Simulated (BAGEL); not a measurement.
# C2H5O (SMILES CC[O]): CASPT2(9,8)/STO-3G (density fitting with svp-jkfit, 2 states averaged)

Aim: the energy change on altering one bond length of C2H5O at CASPT2(9,8)/STO-3G (density fitting with svp-jkfit, 2 states averaged), from 2 runs. 

The calculation is run with BAGEL 1.2.2.

1 further run of the same task is left out (set aside as unsound or not needed).

## Step 1: Starting point

The species is C2H5O (8 atoms), meant as a doublet with charge 0. As SMILES, `CC[O]`. The shape is that of a PBE0-D4/def2-TZVP optimisation.

Bond lengths: C1–C2 1.515 Å, C2–O3 1.356 Å, C1–H4 1.093 Å, C1–H5 1.092 Å, C1–H6 1.092 Å, C2–H7 1.108 Å, C2–H8 1.108 Å. Some angles: C1–C2–O3 115.9°, C1–C2–H7 111.7°, C1–C2–H8 111.7°, O3–C2–H7 107.2°, O3–C2–H8 107.0°, C2–C1–H4 110.8°, C2–C1–H5 110.5°, C2–C1–H6 110.5°, H7–C2–H8 102.4°, H4–C1–H5 108.4°.

## Step 2: Energy and gradient at CASPT2(9,8)/STO-3G (density fitting with svp-jkfit, 2 states averaged)

input.json

```json
{ "bagel" : [

{
  "title" : "molecule",
  "basis" : "sto-3g",
  "df_basis" : "svp-jkfit",
  "angstrom" : false,
  "geometry" : [
    { "atom" : "C", "xyz" : [ -0.84810908,  1.12268629, -0.49983256 ] },
    { "atom" : "C", "xyz" : [  0.74228442, -1.05938047,  0.45315632 ] },
    { "atom" : "O", "xyz" : [  3.16812585, -0.49775386,  1.05824663 ] },
    { "atom" : "H", "xyz" : [ -2.76788185,  0.49756489, -0.93579238 ] },
    { "atom" : "H", "xyz" : [ -0.02059801,  1.92468606, -2.21097957 ] },
    { "atom" : "H", "xyz" : [ -0.95582347,  2.61197945,  0.92350916 ] },
    { "atom" : "H", "xyz" : [  0.79784237, -2.63560103, -0.92407607 ] },
    { "atom" : "H", "xyz" : [ -0.11584021, -1.96399236,  2.13557949 ] }
  ]
},
{ "title" : "hf", "charge" : 1 },
{
  "title" : "force",
  "target" : 0,
  "method" : [
    {
      "title" : "caspt2",
      "smith" : {
        "method" : "caspt2",
        "ms" : true,
        "xms" : true,
        "sssr" : true,
        "shift" : 0.0,
        "shift_imag" : true,
        "ncore" : 3
      },
      "nstate" : 2,
      "nact" : 8,
      "nclosed" : 8,
      "nspin" : 1,
      "maxiter" : 200,
      "natocc" : true
    }
  ]
}

]}
```

The run is started by

```console
BAGEL_NUM_THREADS=1 BAGEL input.json > input.out
```

Log:

```text
* using 1 threads per process

  ===============================================================
  ===============================================================

  *** Geometry ***

  { "atom" : "C", "xyz" : [     -0.848109,      1.122686,     -0.499833 ] },
  { "atom" : "C", "xyz" : [      0.742284,     -1.059380,      0.453156 ] },
  { "atom" : "O", "xyz" : [      3.168126,     -0.497754,      1.058247 ] },
[... 4 lines of this table left out ...]
  { "atom" : "H", "xyz" : [     -0.115840,     -1.963992,      2.135579 ] },

  Number of auxiliary basis functions:      317

  Since a DF basis is specified, we compute 2- and 3-index integrals:
    o Being stored without compression. Storage requirement is 0.001 GB

  Number of basis functions:       20
  Number of electrons      :       25

    * METHOD: MOLECULE                             0.06

  *** RHF ***

  === Nuclear Repulsion ===
    74.5121426310

      * DIIS with orbital gradients will be used.

  === RHF iteration (sto-3g) ===
      0       -151.05992711          0.02707452           0.00
      1       -151.13494286          0.01257431           0.00
      2       -151.15116451          0.00380370           0.00
[... 15 lines of this table left out ...]
     18       -151.15564920          0.00000001           0.00
    * SCF iteration converged.

    * Permanent dipole moment:
           (   -0.263390,     0.808542,    -0.259053) a.u.

    * METHOD: HF                                   0.10

  The gradients will be computed analytically.
  ---------------------------
      CASSCF calculation
  ---------------------------

    * nstate   :      2
    * nclosed  :      8
    * nact     :      8
    * nvirt    :      4
  === CASSCF iteration (sto-3g) ===

    * Using the second-order algorithm

      0  0      -151.51647537     7.32e-02      0.08
      0  1      -151.06677831     0.00e+00      0.08

[... 3 lines left out ...]
    * Second-order optimization converged. *
[... 12 lines left out ...]
     * ci vector, state   0, <S^2> = 0.7500
[... 4 lines left out ...]
     * ci vector, state   1, <S^2> = 0.7500
[... 34 lines left out ...]
    * Zeroth order energy : state  0       -4.3963407440
    * Zeroth order energy : state  1       -4.3909348233
[... 4 lines left out ...]
       #      aibj      arbs      arbi      airj      risj      airs      arst      rist         Etot      error   time
[... 10 lines left out ...]
    * CASPT2 energy : state  0     -151.6693477266
        reference weight              0.9731135580
[... 1 line left out ...]
    * CASPT2 energy : state  1     -151.6650250497
        reference weight              0.9726484958
[... 13 lines left out ...]
    * MS-CASPT2 energy : state  0     -151.6693477677
    * MS-CASPT2 energy : state  1     -151.6650250086

      -------------------------------------------  CASPT2 iteration  ---------------------------------------------------
       #      aibj      arbs      arbi      airj      risj      airs      arst      rist         Etot      error   time
      ------------------------------------------------------------------------------------------------------------------

       0  -0.00000  -0.00000  -0.00000  -0.00000  -0.00000  -0.00000  -0.00000  -0.00000   -0.0000000  0.0000029   0.13

       1   0.00000   0.00000  -0.00000  -0.00000   0.00000  -0.00000  -0.00000   0.00000   -0.0000000  0.0000307   0.12
[... 15 lines of this table left out ...]
       4  -0.00000  -0.00000  -0.00000  -0.00000  -0.00000  -0.00000  -0.00000  -0.00000   -0.0000000  0.0000000   0.12

      ------------------------------------------------------------------------------------------------------------------

    * CASPT2 energy:  -151.669347767716
    * Permanent dipole moment: CASPT2 unrelaxed
           (    0.458735,     0.107888,     0.112971) a.u.

  === CASSCF Z-vector iteration ===

         0      0.0002012456     0.0004180725      0.02
         1      0.0001250011     0.0002605556      0.03
         2      0.0000857541     0.0001583765      0.03
[... 26 lines of this table left out ...]
        29      0.0000000020     0.0000000071      0.03
    * Permanent dipole moment: CASPT2 relaxed
           (    0.441268,     0.119473,     0.105184) a.u.

  * Nuclear energy gradient

    o Atom   0
        x          0.0175225644
        y         -0.0175409639
        z          0.0091601813
    o Atom   1
        x          0.0640965317
        y          0.0444169280
        z          0.0094548582
    o Atom   2
        x         -0.1030282067
        y         -0.0276128768
        z         -0.0248850471
    o Atom   3
        x          0.0072964067
        y          0.0021220735
        z          0.0017084822
    o Atom   4
        x         -0.0032117627
        y         -0.0040552434
        z          0.0075888402
    o Atom   5
        x          0.0008129321
        y         -0.0070389560
        z         -0.0059202334
    o Atom   6
        x          0.0039799200
        y          0.0080382461
        z          0.0158893207
    o Atom   7
        x          0.0125316147
        y          0.0016707925
        z         -0.0129964020

    * METHOD: FORCE                               18.73

  ===============================================================
```

Run time: 19 s. Hardware: 1 thread of Arm Neoverse V1, shared host; peak memory 1.1 GiB.

## Step 3: The distorted shape

input.json

```json
{ "bagel" : [

{
  "title" : "molecule",
  "basis" : "sto-3g",
  "df_basis" : "svp-jkfit",
  "geometry" : [
    { "atom" : "C", "xyz" : [    -1.64335308,     2.21378581,    -0.97635535 ] },
    { "atom" : "C", "xyz" : [     0.74228442,    -1.05938047,     0.45315632 ] },
    { "atom" : "O", "xyz" : [     3.16812585,    -0.49775386,     1.05824663 ] },
    { "atom" : "H", "xyz" : [    -3.56312585,     1.58866441,    -1.41231517 ] },
    { "atom" : "H", "xyz" : [    -0.81584201,     3.01578558,    -2.68750235 ] },
    { "atom" : "H", "xyz" : [    -1.75106747,     3.70307897,     0.44698637 ] },
    { "atom" : "H", "xyz" : [     0.79784237,    -2.63560103,    -0.92407607 ] },
    { "atom" : "H", "xyz" : [    -0.11584021,    -1.96399236,     2.13557949 ] }
  ]
},

{ "title" : "hf", "charge" : 1 },

{
  "title" : "force",
  "target" : 0,
  "method" : [
    {
      "title" : "caspt2",
      "smith" : {
        "method" : "caspt2",
        "ms" : true,
        "xms" : true,
        "sssr" : true,
        "shift" : 0.0,
        "shift_imag" : true,
        "ncore" : 3
      },
      "nstate" : 2,
      "nact" : 8,
      "nclosed" : 8,
      "nspin" : 1,
      "maxiter" : 200,
      "natocc" : true
    }
  ]
}

]}
```

The run is started by

```console
BAGEL_NUM_THREADS=1 BAGEL input.json > input.out
```

Log:

```text
* using 1 threads per process

  ===============================================================
  ===============================================================

  *** Geometry ***

  { "atom" : "C", "xyz" : [     -1.643353,      2.213786,     -0.976355 ] },
  { "atom" : "C", "xyz" : [      0.742284,     -1.059380,      0.453156 ] },
  { "atom" : "O", "xyz" : [      3.168126,     -0.497754,      1.058247 ] },
[... 4 lines of this table left out ...]
  { "atom" : "H", "xyz" : [     -0.115840,     -1.963992,      2.135579 ] },

  Number of auxiliary basis functions:      317

  Since a DF basis is specified, we compute 2- and 3-index integrals:
    o Being stored without compression. Storage requirement is 0.001 GB

  Number of basis functions:       20
  Number of electrons      :       25

    * METHOD: MOLECULE                             0.06

  *** RHF ***

  === Nuclear Repulsion ===
    65.2149738558

      * DIIS with orbital gradients will be used.

  === RHF iteration (sto-3g) ===
      0       -150.79666017          0.05026437           0.00
      1       -150.90191451          0.04192376           0.00
      2       -151.05647177          0.00526539           0.00
[... 16 lines of this table left out ...]
     19       -151.06440973          0.00000001           0.00
    * SCF iteration converged.

    * Permanent dipole moment:
           (    1.116668,    -0.624121,     0.470776) a.u.

    * METHOD: HF                                   0.10

  The gradients will be computed analytically.
  ---------------------------
      CASSCF calculation
  ---------------------------

    * nstate   :      2
    * nclosed  :      8
    * nact     :      8
    * nvirt    :      4
  === CASSCF iteration (sto-3g) ===

    * Using the second-order algorithm

      0  0      -151.42279416     4.37e-02      0.08
      0  1      -151.31887727     0.00e+00      0.08

[... 3 lines left out ...]
    * Second-order optimization converged. *
[... 16 lines left out ...]
     * ci vector, state   0, <S^2> = 0.7500
[... 13 lines left out ...]
     * ci vector, state   1, <S^2> = 0.7500
[... 41 lines left out ...]
    * Zeroth order energy : state  0       -3.5865350867
    * Zeroth order energy : state  1       -3.5653161690
[... 4 lines left out ...]
       #      aibj      arbs      arbi      airj      risj      airs      arst      rist         Etot      error   time
[... 10 lines left out ...]
    * CASPT2 energy : state  0     -151.5627081733
        reference weight              0.9668638042
[... 1 line left out ...]
    * CASPT2 energy : state  1     -151.5641868291
        reference weight              0.9652821725
[... 13 lines left out ...]
    * MS-CASPT2 energy : state  0     -151.5641878052
    * MS-CASPT2 energy : state  1     -151.5627071971
[... 1 line left out ...]
      -------------------------------------------  CASPT2 iteration  ---------------------------------------------------
       #      aibj      arbs      arbi      airj      risj      airs      arst      rist         Etot      error   time
      ------------------------------------------------------------------------------------------------------------------

       0  -0.00000  -0.00000  -0.00000  -0.00000  -0.00000  -0.00000  -0.00000  -0.00000   -0.0000080  0.0000311   0.13
       1  -0.00000  -0.00000  -0.00000  -0.00000  -0.00000  -0.00000  -0.00000  -0.00000   -0.0000080  0.0000038   0.12
       2   0.00000  -0.00000  -0.00000  -0.00000  -0.00000  -0.00000  -0.00000  -0.00000   -0.0000080  0.0000004   0.12
[... 8 lines of this table left out ...]
       4  -0.00000  -0.00000  -0.00000  -0.00000  -0.00000  -0.00000  -0.00000  -0.00000   -0.0000062  0.0000000   0.12

      ------------------------------------------------------------------------------------------------------------------

    * CASPT2 energy:  -151.564187805246
    * Permanent dipole moment: CASPT2 unrelaxed
           (    0.231294,     0.229430,     0.017221) a.u.

  === CASSCF Z-vector iteration ===

         0      0.0011737976     0.0029976627      0.02
         1      0.0004832291     0.0013563814      0.03
         2      0.0003302509     0.0007285643      0.03
[... 49 lines of this table left out ...]
        52      0.0000000022     0.0000000077      0.03
    * Permanent dipole moment: CASPT2 relaxed
           (    0.199410,     0.249164,     0.005588) a.u.

  * Nuclear energy gradient

    o Atom   0
        x         -0.0308080593
        y          0.0502761113
        z         -0.0201455468
    o Atom   1
        x          0.0850396566
        y         -0.0156575080
        z          0.0286404556
    o Atom   2
        x         -0.0640636358
        y         -0.0286316312
        z         -0.0128195992
    o Atom   3
        x          0.0050245115
        y          0.0131522210
        z         -0.0013989857
    o Atom   4
        x         -0.0129309800
        y          0.0023010420
        z          0.0084159709
    o Atom   5
        x         -0.0062065759
        y         -0.0026652447
        z         -0.0140981851
    o Atom   6
        x          0.0075568056
        y         -0.0061886193
        z          0.0202280414
    o Atom   7
        x          0.0163882774
        y         -0.0125863711
        z         -0.0088221512

    * METHOD: FORCE                               19.49

  ===============================================================
```

Wall time 20 s (1 thread of Arm Neoverse V1, shared host); peak memory 1.1 GiB.

## Step 4: Outcome

At CASPT2(9,8)/STO-3G (density fitting with svp-jkfit, 2 states averaged), 3 core orbitals frozen:

| quantity | value |
| --- | --- |
| first shape: energy of the lowest of 2 roots | -151.66935 Eh |
| first shape: dipole moment (lowest root) | 1.19 D |
| first shape: largest force on an atom | 5.632 eV/Å |
| first shape: lowest excitation energy within this active space | 0.12 eV |
| distorted shape: energy of the lowest of 2 roots | -151.56419 Eh |
| distorted shape: dipole moment (lowest root) | 0.81 D |
| distorted shape: largest force on an atom | 4.684 eV/Å |
| distorted shape: lowest excitation energy within this active space | 0.04 eV |
| energy change with the C1–C2 bond stretched from 1.515 to 2.273 Å | 2.862 eV |

**Reading.** With the C1–C2 bond stretched from 1.515 to 2.273 Å the energy rises by 2.86 eV (66 kcal/mol). The first shape isn't relaxed at this level, so the change isn't measured from a minimum. The minimal basis adds a large error of its own. The largest force (first shape) is 5.63 eV/Å: the shape isn't a stationary point for this species at this level. The orbitals (first shape) are averaged over several states, so each root lies above its own optimum (it can stand above Hartree-Fock), and forces and dipoles share that bias. Excitation energies in a minimal basis are rough. The orbitals (distorted shape) are averaged over several states, so each root lies above its own optimum (it can stand above Hartree-Fock), and forces and dipoles share that bias.
